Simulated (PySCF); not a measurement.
An unknown is described by computed data only.

Formula: C4H3N.

- Rotational structure: rotational constants A, B, C: 26.354, 2.710, 2.500 GHz [PBE0-D3(BJ)/def2-TZVP]
- Dipole: 4.46 D [B97-2/pcSseg-2]
- NMR, other nuclei: isotropic shieldings of nuclei other than C and H, by class: -52 (1 N) ppm [GIAO B97-2/pcSseg-2]
- 13C NMR: chemical shifts (computed TMS as zero) by class: 235.0 (1 C), 117.1 (1 C), 83.0 (1 C), 72.1 (1 C) ppm [GIAO B97-2/pcSseg-2]
- 1H NMR: chemical shifts (computed TMS as zero) by class: 5.42 (2 H), 5.35 (1 H) ppm [GIAO B97-2/pcSseg-2]

Gas-phase values; electronic properties from PySCF, density fitting. Levels stand in brackets. Isolated species at its PBE0-D3(BJ)/def2-TZVP geometry, gas phase. NMR classes are plain means over equivalent atoms (diastereotopic ones count apart unless rotation or inversion swaps them), as if these changed places fast.

Question: Give a SMILES that accounts for the data.

Answer: Numbering: `[CH2:1]=[C:2]=[CH:3][C:4]#[N:5]`. Its formula, C4H3N, gives 4 degrees of unsaturation: 0 rings and 4 π bonds in the structure found. 4 carbons fall into 4 classes; from least to most shielded: central carbon of cumulated double bonds [C2] (235.0 ppm), nitrile carbon [C4] (117.1 ppm), outer carbon of cumulated double bonds [C1] (83.0 ppm), outer carbon of cumulated double bonds [C3] (72.1 ppm). Hydrogen classes from least to most shielded: 2 H on an outer carbon of cumulated double bonds, C1 (5.42 ppm), 1 H on an outer carbon of cumulated double bonds, C3 (5.35 ppm). The other shieldings belong to: -52 ppm, nitrile nitrogen [N5]. The optimised geometry has point group Cs and is an asymmetric top. Structure: cyanoallene (`C=C=CC#N`). Computed isomers that give other values at the same levels: `[C-]#[N+]C#CC` (13C chemical shifts (computed TMS as zero) by class: 180.4 (1 C), 65.5 (1 C), 55.2 (1 C), 3.8 (1 C) ppm); `[C-]#[N+]CC#C` (13C chemical shifts (computed TMS as zero) by class: 180.0 (1 C), 78.8 (1 C), 78.4 (1 C), 32.7 (1 C) ppm); `C#CCC#N` (13C chemical shifts (computed TMS as zero) by class: 118.9 (1 C), 76.9 (1 C), 75.8 (1 C), 10.5 (1 C) ppm). The assignments are read from this structure; whether some other isomer fits the data as well wasn't checked.

Wall-clock times with 8 atoms in the input: B97-2/pcSseg-2 NMR shielding (4 runs), 11 to 13 s each; PBE0-D3(BJ)/def2-TZVP geometry optimisation, 35 s. They ran on one thread of various Arm Neoverse and Intel Xeon processors. Each time covers all that its run computed. The hosts were shared, so the times are rough.
